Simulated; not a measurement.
A run for the program: R-PBE0/def2-TZVPPD on CH6Si (SMILES C[SiH3]). Files ending in .json are basis or fitting sets from the Basis Set Exchange.

Input:
```yaml
crystal:
  periodic: [false, false, false]
  atoms:
    - {symbol: C, position_ang: [-0.66586273, -0.13482019, 6.05282813]}
    - {symbol: Si, position_ang: [-0.00554629, -0.01327079, 4.29858448]}
    - {symbol: H, position_ang: [-0.58055308, 0.82348244, 6.56882269]}
    - {symbol: H, position_ang: [-0.10908769, -0.87692630, 6.62828529]}
    - {symbol: H, position_ang: [-1.71791467, -0.42642576, 6.05614844]}
    - {symbol: H, position_ang: [-0.78215185, 0.99344035, 3.53498064]}
    - {symbol: H, position_ang: [-0.14023301, -1.32313966, 3.61620415]}
    - {symbol: H, position_ang: [1.42077031, 0.38242522, 4.31051250]}
basis:
  gaussian:
    orbitals: def2-TZVPPD.json
hamiltonian:
  xc: {name: PBE0}
scf: {lower_state_search: off}
```

What total energy does the run end on?

-331.0516 hartree.
